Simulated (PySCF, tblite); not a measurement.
# C4H9N: changes of charge, part 2 of 3

tblite 0.8.0 and PySCF 2.14.0. Atoms count from 0. The steps go on from the part before.

### 9 Harmonic vibrations with GFN2-xTB

Job settings and geometry (Å):

```
{"job": {"kind": "ir", "xc": "GFN2-xTB", "basis": "xTB"}, "charge": 1, "multiplicity": 2}
C     -0.995619     1.154365    -0.044019
C      0.012300     0.046981    -0.107908
C      1.375749     0.341016     0.418562
C     -0.624576    -1.388693     0.046176
N     -0.091848    -0.912426    -1.145546
H     -1.264381     1.390406     0.985114
H     -1.899846     0.898142    -0.590240
H     -0.559431     2.057917    -0.473521
H      2.013759    -0.540528     0.419443
H      1.875471     1.116661    -0.167432
H      1.299660     0.738180     1.432534
H     -1.698596    -1.327430     0.185298
H     -0.156132    -2.232474     0.544037
H      0.713740    -1.341201    -1.590650
```

What it wrote:

```text
mode    cm-1     km/mol
  1      55.2      2.50
  2     178.9      4.58
  3     284.2      1.75
  4     366.2      1.85
  5     383.8      3.04
  6     398.4     12.94
  7     647.1      9.15
  8     781.3    166.80
  9     814.5     25.56
 10     822.9     60.54
 11     926.9     23.58
 12     960.5     14.29
 13     962.1     25.46
 14     993.7      1.46
 15    1000.7     19.27
 16    1050.3     54.94
 17    1112.8      8.18
 18    1169.2     20.00
 19    1272.3     58.37
 20    1343.2     67.33
 21    1351.4    162.38
 22    1376.8    106.24
 23    1393.3      4.30
 24    1413.3     19.74
 25    1419.8     38.46
 26    1426.3     25.88
 27    1450.1      8.93
 28    2973.3      9.44
 29    2997.1     25.40
 30    3003.5     38.13
 31    3024.2     39.57
 32    3027.7     11.10
 33    3035.7      9.38
 34    3043.7      2.57
 35    3058.7      2.23
 36    3351.9     55.97
ZPE 316.238  H(298)-E 335.502  G(298)-E 238.511 kJ/mol  S 325.31 J/(mol K)
```

Which atoms move in the most intense modes:

| cm⁻¹ | km/mol | atoms |
| --- | --- | --- |
| 781 | 166.8 | H13 54 %, C0 15 % |
| 823 | 60.5 | N4 32 %, H13 20 %, C2 11 % |
| 1050 | 54.9 | C1 18 %, H5 15 %, H7 11 %, H11 10 % |
| 1272 | 58.4 | C1 54 % |
| 1343 | 67.3 | H11 22 %, C1 20 %, H12 20 %, N4 16 % |
| 1351 | 162.4 | H9 31 %, H10 29 % |
| 1377 | 106.2 | H5 29 %, H7 20 %, H6 13 %, C0 10 % |
| 3352 | 56.0 | H13 93 % |

### 10 Geometry optimisation at PBE0-D3(BJ)/def2-SVP

This step treats C4H9N+ (doublet), labelled `CC1(C)C[NH+]1` (the label fixes atoms and charge, not where charge and spin sit).

Settings changed since step 9:

```diff
@@ -1,2 +1,2 @@
-{"job": {"kind": "ir", "xc": "GFN2-xTB", "basis": "xTB"}, "charge": 1, "multiplicity": 2}
+{"job": {"xc": "PBE0", "basis": "def2-SVP", "d3": "d3bj", "grid": 1, "kind": "geom"}, "charge": 1, "multiplicity": 2}
 C     -0.995619     1.154365    -0.044019
```

What it wrote:

```text
step   0  E = -211.84480986  max force = 0.009312
step   1  E = -211.84687594  max force = 0.003689
step   2  E = -211.84708819  max force = 0.001814
step   3  E = -211.84722339  max force = 0.000893
step   4  E = -211.84723077  max force = 0.000157
optimisation converged
```

Wall time 81 s (1 thread of Intel Xeon Platinum 8259CL at 2.50GHz, shared host); peak memory 0.5 GiB.

Along the way:

```csv
step,energy from step 0 (eV),largest force component (eV/Å)
0,0.0000,0.4788
1,-0.0562,0.1897
2,-0.0620,0.0933
3,-0.0657,0.0459
4,-0.0659,0.0081
```

Close pairs (by a distance rule), those that changed most:

```
  bond  before (Å)  after (Å)  change (Å)
 C1–C3       1.578      1.657      +0.079
 C0–H7       1.091      1.103      +0.012
C3–H11       1.085      1.096      +0.011
 C2–H9       1.093      1.103      +0.010
 C0–H6       1.087      1.097      +0.010
 C2–H8       1.088      1.098      +0.010
N4–H13       1.015      1.025      +0.010
C3–H12       1.086      1.096      +0.010
```

The end geometry stands in the next job.

```
                         at the end point                value
  point group (found at 0.08 Å tolerance)                   C1
rotational constants (GHz, main isotopes)  6.502, 5.306, 3.733
                                     ⟨S²⟩                0.753
```

### 11 Harmonic vibrations (C4H9N+ (doublet), CC1(C)C[NH+]1): PBE0-D3(BJ)/def2-SVP

Job settings and geometry (Å):

```
{"job": {"xc": "PBE0", "basis": "def2-SVP", "d3": "d3bj", "grid": 2, "kind": "hessian"}, "charge": 1, "multiplicity": 2}
C     -1.010039     1.144666    -0.057351
C      0.034273     0.066814    -0.110784
C      1.375400     0.357661     0.470371
C     -0.654502    -1.437514    -0.025428
N     -0.035506    -0.896206    -1.140274
H     -1.217597     1.425690     0.984038
H     -1.942185     0.858406    -0.560385
H     -0.594791     2.028264    -0.570415
H      2.043975    -0.513719     0.459715
H      1.854288     1.182312    -0.084574
H      1.255638     0.704047     1.509093
H     -1.728910    -1.273809     0.112694
H     -0.215035    -2.327000     0.440395
H      0.821995    -1.328635    -1.499793
```

What it wrote:

```text
coarse grid: 10992 points
cycle   1  E = -211.7823721238  dE =  7.972e-01  |g| = 2.596e-01  |ddm| = 2.557e+00
cycle   2  E = -211.7790947187  dE =  3.277e-03  |g| = 2.844e-01  |ddm| = 7.036e-01
cycle   3  E = -211.8191418198  dE = -4.005e-02  |g| = 2.571e-02  |ddm| = 3.057e-01
cycle   4  E = -211.8194204093  dE = -2.786e-04  |g| = 1.473e-02  |ddm| = 4.634e-02
cycle   5  E = -211.8195309197  dE = -1.105e-04  |g| = 9.056e-03  |ddm| = 2.080e-02
cycle   6  E = -211.8195699565  dE = -3.904e-05  |g| = 2.431e-03  |ddm| = 9.439e-03
cycle   7  E = -211.8195769040  dE = -6.948e-06  |g| = 1.689e-03  |ddm| = 6.138e-03
final grid: 104176 points
cycle   8  E = -211.8472228118  dE = -3.033e-05  |g| = 5.684e-03  |ddm| = 2.001e-02
cycle   9  E = -211.8472186636  dE =  4.148e-06  |g| = 6.486e-03  |ddm| = 1.219e-02
cycle  10  E = -211.8472400945  dE = -2.143e-05  |g| = 9.814e-04  |ddm| = 6.862e-03
cycle  11  E = -211.8472405452  dE = -4.507e-07  |g| = 2.236e-04  |ddm| = 1.021e-03
cycle  12  E = -211.8472405741  dE = -2.890e-08  |g| = 1.006e-04  |ddm| = 2.964e-04
cycle  13  E = -211.8472405840  dE = -9.934e-09  |g| = 7.027e-05  |ddm| = 1.986e-04
cycle  14  E = -211.8472405884  dE = -4.343e-09  |g| = 1.742e-05  |ddm| = 1.481e-04
cycle  15  E = -211.8472405887  dE = -2.952e-10  |g| = 7.405e-06  |ddm| = 4.741e-05
cycle  16  E = -211.8472405887  dE = -3.376e-11  |g| = 1.856e-06  |ddm| = 1.151e-05
converged SCF energy = -211.8472405887

mode    cm-1
  1     143.1
  2     223.8
  3     296.7
  4     386.5
  5     395.6
  6     417.5
  7     438.4
  8     763.0
  9     821.8
 10     851.8
 11     945.9
 12     953.8
 13     971.8
 14    1018.0
 15    1057.9
 16    1072.1
 17    1171.0
 18    1244.7
 19    1344.8
 20    1353.6
 21    1385.0
 22    1406.7
 23    1420.0
 24    1437.2
 25    1449.5
 26    1462.7
 27    1489.1
 28    3055.4
 29    3066.7
 30    3139.7
 31    3146.2
 32    3168.0
 33    3184.4
 34    3206.7
 35    3264.5
 36    3514.8
ZPE 326.987  H(298)-E 345.705  G(298)-E 250.091 kJ/mol  S 320.69 J/(mol K)
```

Run time: 15 min. Hardware: 1 thread of Intel Xeon Platinum 8259CL at 2.50GHz, shared host; peak memory 1.9 GiB.

Zero-point energy 326.99 kJ/mol (xTB gave 316.24).

### 12 Single point (C4H9N): wB97X-D3(BJ)/ma-def2-TZVP

Geometry: PBE0-D3(BJ)/def2-SVP, that of another charge or spin state.

Settings changed since step 11:

```diff
@@ -1,2 +1,2 @@
-{"job": {"xc": "PBE0", "basis": "def2-SVP", "d3": "d3bj", "grid": 2, "kind": "hessian"}, "charge": 1, "multiplicity": 2}
+{"job": {"kind": "sp", "xc": "wB97X", "basis": "ma-def2-TZVP", "d3": "d3bj", "grid": 2}, "charge": 0, "multiplicity": 1}
 C     -1.010039     1.144666    -0.057351
```

What it wrote:

```text
coarse grid: 10992 points
cycle   1  E = -212.7076658970  dE =  8.002e-01  |g| = 3.209e-01  |ddm| = 2.719e+00
cycle   2  E = -212.7263198586  dE = -1.865e-02  |g| = 2.164e-01  |ddm| = 9.495e-01
cycle   3  E = -212.7346815648  dE = -8.362e-03  |g| = 4.882e-02  |ddm| = 3.476e-01
cycle   4  E = -212.7352013063  dE = -5.197e-04  |g| = 1.448e-02  |ddm| = 8.050e-02
cycle   5  E = -212.7352550257  dE = -5.372e-05  |g| = 3.855e-03  |ddm| = 2.954e-02
cycle   6  E = -212.7352600536  dE = -5.028e-06  |g| = 9.628e-04  |ddm| = 1.224e-02
final grid: 104176 points
cycle   7  E = -212.7180136074  dE = -5.218e-05  |g| = 3.027e-03  |ddm| = 7.273e-02
cycle   8  E = -212.7180150279  dE = -1.421e-06  |g| = 2.093e-03  |ddm| = 9.067e-03
cycle   9  E = -212.7180159834  dE = -9.555e-07  |g| = 3.482e-04  |ddm| = 3.007e-03
cycle  10  E = -212.7180160185  dE = -3.513e-08  |g| = 1.850e-04  |ddm| = 1.003e-03
cycle  11  E = -212.7180160274  dE = -8.860e-09  |g| = 2.903e-05  |ddm| = 3.007e-04
converged SCF energy = -212.7180160274
```

It took 29 s on 1 thread of Intel Xeon Platinum 8259CL at 2.50GHz, shared host; peak memory 0.75 GiB.

### 13 Single point (C₄H₉N+ (doublet), CC1(C)C[NH+]1): wB97X-D3(BJ)/ma-def2-TZVP

Geometry: PBE0-D3(BJ)/def2-SVP.

Settings changed since step 12:

```diff
@@ -1,2 +1,2 @@
-{"job": {"kind": "sp", "xc": "wB97X", "basis": "ma-def2-TZVP", "d3": "d3bj", "grid": 2}, "charge": 0, "multiplicity": 1}
+{"job": {"kind": "sp", "xc": "wB97X", "basis": "ma-def2-TZVP", "d3": "d3bj", "grid": 2}, "charge": 1, "multiplicity": 2}
 C     -1.010039     1.144666    -0.057351
```

What it wrote:

```text
final grid: 104176 points
cycle   1  E = -212.3983517568  dE = -2.463e-02  |g| = 2.672e-01  |ddm| = 6.931e-01
cycle   2  E = -212.4045079760  dE = -6.156e-03  |g| = 2.415e-01  |ddm| = 3.339e-01
cycle   3  E = -212.4283025275  dE = -2.379e-02  |g| = 2.355e-02  |ddm| = 1.756e-01
cycle   4  E = -212.4285733297  dE = -2.708e-04  |g| = 6.651e-03  |ddm| = 2.007e-02
cycle   5  E = -212.4286222262  dE = -4.890e-05  |g| = 2.508e-03  |ddm| = 1.529e-02
cycle   6  E = -212.4286325322  dE = -1.031e-05  |g| = 1.421e-03  |ddm| = 5.437e-03
cycle   7  E = -212.4286365150  dE = -3.983e-06  |g| = 6.896e-04  |ddm| = 3.296e-03
cycle   8  E = -212.4286378648  dE = -1.350e-06  |g| = 3.800e-04  |ddm| = 2.063e-03
cycle   9  E = -212.4286383250  dE = -4.602e-07  |g| = 1.855e-04  |ddm| = 1.286e-03
cycle  10  E = -212.4286384383  dE = -1.133e-07  |g| = 7.087e-05  |ddm| = 6.713e-04
cycle  11  E = -212.4286384588  dE = -2.053e-08  |g| = 2.254e-05  |ddm| = 3.774e-04
cycle  12  E = -212.4286384596  dE = -7.745e-10  |g| = 1.549e-05  |ddm| = 5.755e-05
converged SCF energy = -212.4286384596
```

Run time: 55 s. Hardware: 1 thread of Intel Xeon Platinum 8259CL at 2.50GHz, shared host; peak memory 0.81 GiB.

### 14 Single point (C₄H₉N): wB97X-D3(BJ)/ma-def2-TZVP in acetonitrile

Geometry: PBE0-D3(BJ)/def2-SVP.

Job settings and geometry (Å):

```
{"job": {"kind": "sp", "xc": "wB97X", "basis": "ma-def2-TZVP", "d3": "d3bj", "grid": 2, "solvent": "acetonitrile"}, "charge": 0, "multiplicity": 1}
C     -0.989932     1.190881    -0.056790
C     -0.050594     0.011109    -0.078722
C      1.333770     0.288575     0.454747
C     -0.592800    -1.362036     0.052549
N     -0.183292    -0.849481    -1.249204
H     -1.159612     1.543273     0.973000
H     -1.957302     0.919976    -0.501435
H     -0.573160     2.028110    -0.639631
H      1.962885    -0.614810     0.430617
H      1.832204     1.068482    -0.144224
H      1.294519     0.644103     1.496557
H     -1.670041    -1.518623     0.179192
H      0.031838    -2.112514     0.551385
H      0.723122    -1.235182    -1.511860
```

What it wrote:

```text
final grid: 104176 points
cycle   1  E = -212.7574449249  dE = -9.041e-04  |g| = 1.986e-02  |ddm| = 2.911e-01
cycle   2  E = -212.7575454107  dE = -1.005e-04  |g| = 1.659e-02  |ddm| = 9.796e-02
cycle   3  E = -212.7576030526  dE = -5.764e-05  |g| = 3.325e-03  |ddm| = 2.357e-02
cycle   4  E = -212.7576115020  dE = -8.449e-06  |g| = 1.160e-03  |ddm| = 3.201e-02
cycle   5  E = -212.7576123929  dE = -8.909e-07  |g| = 3.246e-04  |ddm| = 1.007e-02
cycle   6  E = -212.7576124465  dE = -5.356e-08  |g| = 9.609e-05  |ddm| = 1.227e-03
cycle   7  E = -212.7576124536  dE = -7.090e-09  |g| = 2.193e-05  |ddm| = 4.744e-04
converged SCF energy = -212.7576124536
```

Wall time 26 s (1 thread of Intel Xeon Platinum 8259CL at 2.50GHz, shared host); peak memory 0.82 GiB.

### 15 Single point (C₄H₉N+ (doublet), CC1(C)C[NH+]1): wB97X-D3(BJ)/ma-def2-TZVP in acetonitrile

Geometry: PBE0-D3(BJ)/def2-SVP.

Job settings and geometry (Å):

```
{"job": {"kind": "sp", "xc": "wB97X", "basis": "ma-def2-TZVP", "d3": "d3bj", "grid": 2, "solvent": "acetonitrile"}, "charge": 1, "multiplicity": 2}
C     -1.010039     1.144666    -0.057351
C      0.034273     0.066814    -0.110784
C      1.375400     0.357661     0.470371
C     -0.654502    -1.437514    -0.025428
N     -0.035506    -0.896206    -1.140274
H     -1.217597     1.425690     0.984038
H     -1.942185     0.858406    -0.560385
H     -0.594791     2.028264    -0.570415
H      2.043975    -0.513719     0.459715
H      1.854288     1.182312    -0.084574
H      1.255638     0.704047     1.509093
H     -1.728910    -1.273809     0.112694
H     -0.215035    -2.327000     0.440395
H      0.821995    -1.328635    -1.499793
```

What it wrote:

```text
final grid: 104176 points
cycle   1  E = -212.5224491351  dE = -9.853e-04  |g| = 1.034e-02  |ddm| = 2.189e-01
cycle   2  E = -212.5225354135  dE = -8.628e-05  |g| = 5.790e-03  |ddm| = 5.550e-02
cycle   3  E = -212.5225547535  dE = -1.934e-05  |g| = 1.904e-03  |ddm| = 1.051e-02
cycle   4  E = -212.5225602143  dE = -5.461e-06  |g| = 8.621e-04  |ddm| = 8.837e-03
cycle   5  E = -212.5225612090  dE = -9.947e-07  |g| = 3.820e-04  |ddm| = 1.777e-03
cycle   6  E = -212.5225616385  dE = -4.295e-07  |g| = 2.907e-04  |ddm| = 9.271e-04
cycle   7  E = -212.5225618838  dE = -2.453e-07  |g| = 1.066e-04  |ddm| = 9.710e-04
cycle   8  E = -212.5225619333  dE = -4.950e-08  |g| = 7.359e-05  |ddm| = 3.640e-04
cycle   9  E = -212.5225619484  dE = -1.511e-08  |g| = 2.827e-05  |ddm| = 2.259e-04
cycle  10  E = -212.5225619520  dE = -3.566e-09  |g| = 1.251e-05  |ddm| = 1.185e-04
converged SCF energy = -212.5225619520
```

It took 49 s on 1 thread of Intel Xeon Platinum 8259CL at 2.50GHz, shared host; peak memory 0.83 GiB.

### 16 Changes of charge: wB97X-D3(BJ)/ma-def2-TZVP

This step combines the energies above: geometries from PBE0-D3(BJ)/def2-SVP, zero-point and thermal terms from PBE0-D3(BJ)/def2-SVP.

Job settings and geometry (Å):

```
{"job": {"kind": "rx", "dirs": [1], "geom": {"xc": "PBE0", "basis": "def2-SVP", "d3": "d3bj", "grid": 1}, "hess": 1, "level": {"xc": "wB97X", "basis": "ma-def2-TZVP", "d3": "d3bj", "solvents": ["acetonitrile"]}}, "charge": 0, "multiplicity": 1}
C     -0.989932     1.190881    -0.056790
C     -0.050594     0.011109    -0.078722
C      1.333770     0.288575     0.454747
C     -0.592800    -1.362036     0.052549
N     -0.183292    -0.849481    -1.249204
H     -1.159612     1.543273     0.973000
H     -1.957302     0.919976    -0.501435
H     -0.573160     2.028110    -0.639631
H      1.962885    -0.614810     0.430617
H      1.832204     1.068482    -0.144224
H      1.294519     0.644103     1.496557
H     -1.670041    -1.518623     0.179192
H      0.031838    -2.112514     0.551385
H      0.723122    -1.235182    -1.511860
```

Output (the driver's rows laid out field by field):

```text
ionisation and electron attachment, wB97X-D3(BJ)/ma-def2-TZVP // PBE0-D3(BJ)/def2-SVP

row 1
  change                  oxidation
  charge                  1
  multiplicity            2
  vertical_ev             9.3248
  vertical_s2             0.754
  formula                 C4H9N
  smiles                  CC1(C)C[NH+]1
  kept                    yes
  pieces                  1
  point_group             C1
  adiabatic_electronic_ev 8.7518
  adiabatic_ev            8.6985
  free_energy_ev          8.6694
  s2                      0.754
  bonds_moved             1 3 1.482 1.657; 3 4 1.458 1.385; 1 4 1.459 1.411; 1 2 1.509 1.49
  spin_on                 4 N 0.503; 3 C 0.242; 1 C 0.178
  charge_moved            4 N 0.306; 1 C 0.106; 3 C 0.093; 11 H 0.081
  vertical_back_ev        7.8744
  relaxation_parent_ev    0.8774
  relaxation_ion_ev       0.573
  reorganisation_ev       1.4504
  solution                solvent acetonitrile, absolute_potential_v 6.3137, solvation_parent_kj -19.3, solvation_ion_kj -246.6
```

Wall time 29 min (1 thread of Intel Xeon Platinum 8259CL at 2.50GHz, shared host); peak memory 0.83 GiB.

Energy taken up on oxidation, or given off on reduction (eV; adiabatic with zero-point energy):

| change | product | vertical | adiabatic | free energy | reorganisation | ⟨S²⟩ |
| --- | --- | --- | --- | --- | --- | --- |
| oxidation (multiplicity 2) | CC1(C)C[NH+]1 | 9.32 | 8.70 | 8.67 | 1.45 | 0.75 |

On oxidation to multiplicity 2 charge changes most on N4 (+0.31 e), C1 (+0.11 e), C3 (+0.09 e); the spin sits on N4 (0.50), C3 (0.24), C1 (0.18); the bond C1–C3 goes from 1.482 to 1.657 Å; the absolute potential is 6.31 V in acetonitrile.

### 17 Single point (C₄H₉N): PBE0-D3(BJ)/ma-def2-TZVP

Geometry: PBE0-D3(BJ)/def2-SVP.

Settings changed since step 16:

```diff
@@ -1,2 +1,2 @@
-{"job": {"kind": "rx", "dirs": [1], "geom": {"xc": "PBE0", "basis": "def2-SVP", "d3": "d3bj", "grid": 1}, "hess": 1, "level": {"xc": "wB97X", "basis": "ma-def2-TZVP", "d3": "d3bj", "solvents": ["acetonitrile"]}}, "charge": 0, "multiplicity": 1}
+{"job": {"kind": "sp", "xc": "PBE0", "basis": "ma-def2-TZVP", "d3": "d3bj", "grid": 2, "scf": {"damp": 0.5}}, "charge": 0, "multiplicity": 1}
 C     -0.989932     1.190881    -0.056790
```

What it wrote:

```text
damping 0.50 in the first 6 cycles
final grid: 104176 points
cycle   1  E = -212.3491238375  dE =  4.978e-01  |g| = 3.908e-01  |ddm| = 2.666e+00
cycle   2  E = -212.3873188634  dE = -3.820e-02  |g| = 1.020e-01  |ddm| = 4.512e-01
cycle   3  E = -212.3889380004  dE = -1.619e-03  |g| = 3.845e-02  |ddm| = 8.035e-02
cycle   4  E = -212.3892266550  dE = -2.887e-04  |g| = 1.920e-02  |ddm| = 4.295e-02
cycle   5  E = -212.3892955744  dE = -6.892e-05  |g| = 9.313e-03  |ddm| = 1.622e-02
cycle   6  E = -212.3893204515  dE = -2.488e-05  |g| = 2.434e-03  |ddm| = 1.742e-02
cycle   7  E = -212.3893189781  dE =  1.473e-06  |g| = 3.734e-03  |ddm| = 7.676e-03
cycle   8  E = -212.3893218550  dE = -2.877e-06  |g| = 1.370e-04  |ddm| = 3.746e-03
cycle   9  E = -212.3893218588  dE = -3.782e-09  |g| = 6.486e-05  |ddm| = 2.635e-04
converged SCF energy = -212.3893218588
```

Wall time 27 s (1 thread of Intel Xeon Platinum 8259CL at 2.50GHz, shared host); peak memory 0.8 GiB.

(Continued in part 3 of 3.)
